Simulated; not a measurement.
Zinc-blende AlP, treated with r²SCAN0 (plane waves, PAW).

Settings: plane-wave cutoff 520 eV, 8×8×8 k mesh, Fermi–Dirac smearing 0.01 eV, scalar-relativistic PAW data made under PBE.

The cell has the measured lattice: a = 5.463 Å, b = 5.463 Å, c = 5.463 Å, α = 90.00°, β = 90.00°, γ = 90.00°.

What does this level give for the band gap, smallest direct gap on the k points sampled and width of the whole s-p valence band?


band gap: 3.13 eV (on the SCF k mesh) (indirect)
smallest direct gap on the k points sampled: 5.28 eV
width of the whole s-p valence band: 13.13 eV

Note: cell and atoms aren't relaxed at this level.
